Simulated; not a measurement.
C2H5F2NO, SMILES `CNC(O)(F)F`, relaxed with RKS PBE0-D4/def2-TZVP from a PBE-D4/def2-SVP geometry. The force threshold is 0.005 eV/Å; the program also tests the step.

The species carries charge 0 and has multiplicity 1.

Start:

```xyz
11

C    -0.339    1.190   -0.783
N    -0.552   -0.112   -0.156
C     0.535   -0.667    0.564
O     0.202   -1.860    1.142
F     1.648   -0.921   -0.204
F     0.949    0.255    1.499
H    -0.072    1.928   -0.003
H     0.467    1.192   -1.552
H    -1.282    1.523   -1.257
H    -0.893   -0.813   -0.823
H    -0.662   -1.715    1.574
```

| step | energy (eV) | largest force (eV/Å) | largest move (Å) |
| --- | --- | --- | --- |
| 1 | -11120.0351 | 0.640 | 0.000 |
| 2 | -11120.0774 | 0.265 | 0.023 |
| 3 | -11120.0832 | 0.068 | 0.013 |
| 4 | -11120.0834 | 0.017 | 0.005 |
| 5 | -11120.0836 | 0.024 | 0.012 |
| 6 | -11120.0837 | 0.015 | 0.005 |
| 7 | -11120.0837 | 0.011 | 0.004 |
| 8 | -11120.0837 | 0.005 | 0.001 |
| 9 | -11120.0837 | 0.001 | 0.001 |

End:

```xyz
11

C    -0.329    1.188   -0.779
N    -0.562   -0.100   -0.146
C     0.523   -0.658    0.555
O     0.204   -1.850    1.121
F     1.615   -0.897   -0.218
F     0.940    0.235    1.489
H    -0.096    1.929   -0.016
H     0.486    1.171   -1.512
H    -1.246    1.497   -1.279
H    -0.905   -0.789   -0.801
H    -0.630   -1.727    1.587
```

Hardware: 4 threads of a server CPU on a shared host. Wall time 34 s, peak host memory 0.54 GiB.
